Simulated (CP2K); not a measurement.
# C3H6F2O (SMILES CCOC(F)F): GFN2-xTB

Aim: the vertical electron affinity of C3H6F2O at GFN2-xTB, from 2 runs. 

Program for the calculation: CP2K 2026.2.

1 further run of the same task is left out (set aside as unsound or not needed).

### 1 The structure to begin with

C3H6F2O: 12 atoms, total charge 0, spin state singlet. SMILES: `CCOC(F)F`. Geometry: a rough force-field guess. This is one conformer, not always the lowest.

Bond lengths: C1–C2 1.475 Å, C2–O3 1.420 Å, O3–C4 1.521 Å, C4–F5 1.332 Å, C4–F6 1.320 Å, C1–H7 1.103 Å, C1–H8 1.044 Å, C1–H9 1.137 Å, C2–H10 1.077 Å, C2–H11 1.105 Å, C4–H12 1.051 Å. Some angles: C1–C2–O3 109.1°, C2–O3–C4 109.2°, O3–C4–F5 103.8°, O3–C4–F6 106.8°, F5–C4–F6 109.0°, C1–C2–H10 110.5°, C1–C2–H11 107.5°, O3–C2–H10 109.7°, O3–C2–H11 110.3°, C2–C1–H7 110.9°.

### 2 Energy and gradient at GFN2-xTB

The input, run.inp:

```
&GLOBAL
  PROJECT run
  RUN_TYPE ENERGY_FORCE
  PRINT_LEVEL MEDIUM
&END GLOBAL
&FORCE_EVAL
  METHOD QUICKSTEP
  &DFT
    CHARGE 0
    MULTIPLICITY 1
    &QS
      METHOD XTB
      EPS_DEFAULT 1.0E-10
      &XTB
        GFN_TYPE TBLITE
        &TBLITE
          METHOD GFN2
        &END TBLITE
        CHECK_ATOMIC_CHARGES F
      &END XTB
    &END QS
    # no periodic images
    &POISSON
      PERIODIC NONE
      POISSON_SOLVER ANALYTIC
    &END POISSON
    &SCF
      SCF_GUESS ATOMIC
      EPS_SCF 1.0E-07
      MAX_SCF 150
      ADDED_MOS 4
      &DIAGONALIZATION
        ALGORITHM STANDARD
      &END DIAGONALIZATION
      &MIXING
        METHOD DIRECT_P_MIXING
        ALPHA 0.4
      &END MIXING
      &SMEAR ON
        METHOD FERMI_DIRAC
        ELECTRONIC_TEMPERATURE [K] 300
      &END SMEAR
    &END SCF
    # extra output
    &PRINT
      &MOMENTS
        PERIODIC F
        REFERENCE COM
        MAX_MOMENT 1
      &END MOMENTS
      &MO ON
        ENERGIES T
        OCCUPATION_NUMBERS T
        NDIGITS 6
        &EACH
          QS_SCF 0
        &END EACH
        ADD_LAST NUMERIC
      &END MO
      &HIRSHFELD OFF
      &END HIRSHFELD
    &END PRINT
  &END DFT
  # structure
  &SUBSYS
    &CELL
      ABC [angstrom] 16 16.3 14.4
      PERIODIC NONE
    &END CELL
    &COORD
      C     -1.514900    -0.911200    -0.359700
      C     -0.098200    -0.531100    -0.207500
      O     -0.025400     0.800200     0.279900
      C      1.434400     1.203100     0.419300
      F      1.378500     2.419200     0.960300
      F      1.977600     0.371700     1.288200
      H     -2.061200    -0.781400     0.590100
      H     -1.650600    -1.865100    -0.762900
      H     -2.041600    -0.148100    -1.018500
      H      0.415100    -0.601000    -1.151600
      H      0.357400    -1.230700     0.516300
      H      1.905900     1.219100    -0.519800
    &END COORD
    &TOPOLOGY
      &CENTER_COORDINATES
      &END CENTER_COORDINATES
    &END TOPOLOGY
  &END SUBSYS
  &PRINT
    &FORCES ON
    &END FORCES
  &END PRINT
&END FORCE_EVAL
```

Command:

```bash
$ OMP_NUM_THREADS=1 cp2k.psmp -i run.inp -o run.out
```

What it wrote:

```text
CP2K| version string:                                       CP2K version 2026.2
[...]
 GLOBAL| Method name                                                        CP2K
[...]
 GLOBAL| Run type                                                   ENERGY_FORCE
[...]
                             - Atoms:                                         12
[...]
                             - Spherical basis functions:                     30
[...]
 Number of electrons:                                                         38
[...]
  *** SCF run converged in    14 steps ***
[...]
  Fermi energy:                                                -0.12425122657464
[...]
 TB_DIPOLE| Moment [Debye]         -0.10506413      -1.77079599      -2.03140742
 TB_DIPOLE| Derivative [a.u.]       0.00000000       0.00000000       0.00000000
[...]
 ENERGY| Total FORCE_EVAL ( QS ) energy [hartree]            -22.995783212669075
 FORCES| Atomic forces [hartree/bohr]
 FORCES|   Atom     x               y               z               |f|
 FORCES|      1 -4.68065320E-02  5.05577258E-02  7.86456250E-04   6.89024933E-02
 FORCES|      2  1.16632979E-02 -1.96255246E-03  1.64642829E-02   2.02720680E-02
 FORCES|      3  6.39046207E-02  1.08921824E-02 -2.10095487E-04   6.48265711E-02
 FORCES|      4 -9.38793498E-02 -4.52789211E-03  2.56346162E-02   9.74215976E-02
 FORCES|      5  6.37169389E-03 -1.51506454E-03 -1.83849505E-03   6.80249716E-03
 FORCES|      6  1.16262281E-02 -2.90028731E-03  2.77332746E-03   1.22992760E-02
 FORCES|      7  7.55686196E-03 -8.33358797E-03 -3.82996940E-03   1.18837501E-02
 FORCES|      8 -2.09608818E-03 -2.51691331E-02 -8.37926454E-03   2.66099779E-02
 FORCES|      9  1.28875350E-02 -1.76052251E-02  7.27253312E-03   2.29983097E-02
 FORCES|     10  8.38809538E-03 -1.18104931E-03 -1.14667332E-02   1.42562615E-02
 FORCES|     11  3.85383085E-03  3.65626856E-03 -2.27526144E-03   5.77902472E-03
 FORCES|     12  1.65298063E-02 -1.91138471E-03 -2.49313969E-02   2.99743630E-02
 FORCES| Sum    -1.66533454E-16  1.08637058E-16 -8.67361738E-17
[...]
```

It took 0.3 s on 1 thread of Arm Neoverse V1, shared host.

### 3 The doublet anion

The input, job.inp:

```
&FORCE_EVAL
    METHOD Quickstep
    &DFT
        CHARGE -1
        MULTIPLICITY 2
        LSD T
        &QS
            METHOD XTB
            EPS_DEFAULT 1.0E-10
            &XTB
                GFN_TYPE TBLITE
                &TBLITE
                    METHOD GFN2
                &END TBLITE
                CHECK_ATOMIC_CHARGES F
            &END XTB
        &END QS
        &POISSON
            PERIODIC NONE
            POISSON_SOLVER ANALYTIC
        &END POISSON
        &SCF
            SCF_GUESS ATOMIC
            EPS_SCF 1.0E-07
            MAX_SCF 150
            ADDED_MOS 8
            &DIAGONALIZATION
                ALGORITHM STANDARD
            &END DIAGONALIZATION
            &MIXING
                METHOD DIRECT_P_MIXING
                ALPHA 0.4
            &END MIXING
            &SMEAR ON
                METHOD FERMI_DIRAC
                ELECTRONIC_TEMPERATURE [K] 300
            &END SMEAR
        &END SCF
        &PRINT
            &MOMENTS
                PERIODIC F
                REFERENCE COM
                MAX_MOMENT 1
            &END MOMENTS
            &MO ON
                ENERGIES T
                OCCUPATION_NUMBERS T
                NDIGITS 6
                &EACH
                    QS_SCF 0
                &END EACH
                ADD_LAST NUMERIC
            &END MO
            &HIRSHFELD OFF
            &END HIRSHFELD
        &END PRINT
    &END DFT
    &SUBSYS
        &CELL
            ABC 16 16.3 14.4
            PERIODIC NONE
        &END CELL
        &COORD
            C     -1.514900    -0.911200    -0.359700
            C     -0.098200    -0.531100    -0.207500
            O     -0.025400     0.800200     0.279900
            C      1.434400     1.203100     0.419300
            F      1.378500     2.419200     0.960300
            F      1.977600     0.371700     1.288200
            H     -2.061200    -0.781400     0.590100
            H     -1.650600    -1.865100    -0.762900
            H     -2.041600    -0.148100    -1.018500
            H      0.415100    -0.601000    -1.151600
            H      0.357400    -1.230700     0.516300
            H      1.905900     1.219100    -0.519800
        &END COORD
        &TOPOLOGY
            &CENTER_COORDINATES
            &END CENTER_COORDINATES
        &END TOPOLOGY
    &END SUBSYS
    &PRINT
        &FORCES ON
        &END FORCES
    &END PRINT
&END FORCE_EVAL

&GLOBAL
    PROJECT job
    RUN_TYPE ENERGY_FORCE
    PRINT_LEVEL MEDIUM
&END GLOBAL
```

Command:

```bash
$ OMP_NUM_THREADS=1 cp2k.psmp -i job.inp -o job.out
```

What it wrote:

```text
CP2K| version string:                                       CP2K version 2026.2
[...]
 GLOBAL| Method name                                                        CP2K
[...]
 GLOBAL| Run type                                                   ENERGY_FORCE
[...]
                             - Atoms:                                         12
[...]
                             - Spherical basis functions:                     30
[...]
 Number of electrons:                                                         20
[...]
  *** SCF run converged in    15 steps ***
[...]
  Fermi energy:                                                 0.19890972223251
[...]
 TB_DIPOLE| Moment [Debye]         -0.02512436      -1.51384048      -0.83079825
 TB_DIPOLE| Derivative [a.u.]       0.00000000       0.00000000       0.00000000
[...]
 ENERGY| Total FORCE_EVAL ( QS ) energy [hartree]            -22.945963749434434
 FORCES| Atomic forces [hartree/bohr]
 FORCES|   Atom     x               y               z               |f|
 FORCES|      1 -4.53529509E-02  4.07765058E-02 -7.33724583E-04   6.09930482E-02
 FORCES|      2 -3.47729621E-02  5.37182760E-03  2.08440798E-02   4.08961011E-02
 FORCES|      3 -2.96898513E-01 -1.15638676E-01 -3.42793296E-02   3.20462326E-01
 FORCES|      4  2.73654425E-01  1.17439605E-01  1.24391477E-02   2.98049555E-01
 FORCES|      5  1.39688767E-02  4.47868852E-02  1.99997697E-02   5.09998568E-02
 FORCES|      6  3.21404893E-02 -2.93787080E-02  3.35551790E-02   5.49733533E-02
 FORCES|      7  7.79761505E-03 -8.69664340E-03 -3.25513674E-03   1.21256060E-02
 FORCES|      8 -1.54043239E-02 -4.46133185E-02 -1.72685126E-02   5.02577646E-02
 FORCES|      9  1.26947760E-02 -1.71001293E-02  5.68142167E-03   2.20420124E-02
 FORCES|     10  1.16108248E-02  2.98922304E-03 -1.91529368E-02   2.25960549E-02
 FORCES|     11  5.69149747E-03  1.11017153E-03  5.51117991E-03   7.99992052E-03
 FORCES|     12  3.48702457E-02  2.95325680E-03 -2.33411375E-02   4.20650028E-02
 FORCES| Sum    -1.52655666E-16  2.73218947E-16  4.16333634E-17
[...]
```

Run time: 0.32 s. Hardware: 1 thread of Arm Neoverse V1, shared host.

### 4 Results

At GFN2-xTB:

| quantity | value |
| --- | --- |
| singlet C3H6F2O: total energy | -22.99578 Eh |
| singlet C3H6F2O: dipole moment (from atomic charges alone) | 2.70 D |
| singlet C3H6F2O: HOMO energy | -11.83 eV |
| singlet C3H6F2O: LUMO energy | -2.50 eV |
| singlet C3H6F2O: HOMO–LUMO gap | 9.33 eV |
| singlet C3H6F2O: largest force on an atom | 5.010 eV/Å |
| doublet anion: total energy | -22.94596 Eh |
| doublet anion: HOMO energy (highest over α and β) | 5.13 eV |
| doublet anion: LUMO energy (lowest over α and β) | 5.70 eV |
| doublet anion: largest force on an atom | 16.479 eV/Å |
| vertical electron affinity (to the doublet anion) | -1.356 eV |

**Reading.** The anion lies 1.36 eV (131 kJ/mol) above the neutral: the electron isn't bound at this level. The largest force (singlet C3H6F2O) is 5.01 eV/Å: the shape isn't a stationary point for this species at this level. The dipole (singlet C3H6F2O) comes from point charges on the atoms alone, without atomic dipoles, so it is partial. The HOMO (doublet anion) lies at positive energy, 5.13 eV: the electron is unbound at this level or held by a compact basis; values depend on the basis.
